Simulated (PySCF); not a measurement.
Molecule: `BP`, BH4P.

Numbering as in the mapped SMILES `[BH2:1][PH2:2]`. Each H is labelled by its parent atom.

Spin–spin couplings on one PBE0-D3(BJ)/def2-SVP geometry, PySCF 2.14, gas phase, non-relativistic, equivalent pairs averaged; isotopes ³¹P, ¹H, ¹¹B; functional B3LYP.

Question: How do the couplings (Hz) change with the basis set? Times are CPU seconds on shared hosts with different chips, so compare them loosely. Far from the basis limit: 6-31G*, pcJ-0, def2-TZVP, cc-pVTZ.

Answer: 
```tsv
basis set	functions	¹J(P2,H(P2))	¹J(B1,H(B1))	¹J(B1,P2)	²J(H(B1),H(B1))	³J(H(B1),H(P2))	core-s
6-31G*	40	266.0	158.0	74.7	-3.6	6.4	1.7
pcJ-0	42	254.5	133.3	35.4	-2.8	8.0	1.7
def2-TZVP	92	223.1	140.5	60.9	-1.9	6.7	3.9
pcJ-1	98	279.9	147.5	63.1	-2.1	8.0	3.8
cc-pVTZ	120	198.4	145.8	49.0	-2.0	6.7	5.2
aug-cc-pVTZ-J	194	270.5	148.7	51.6	-2.4	8.5	11
pcJ-2	201	273.0	147.3	54.3	-2.0	8.3	11
```

The Fermi-contact term samples the wavefunction at the nucleus, which is why sets with added tight s functions (names with J) are made for couplings.

Hardware used for the timed runs behind this: one thread of Arm Neoverse V1 (where recorded). Some machines were shared with other jobs.
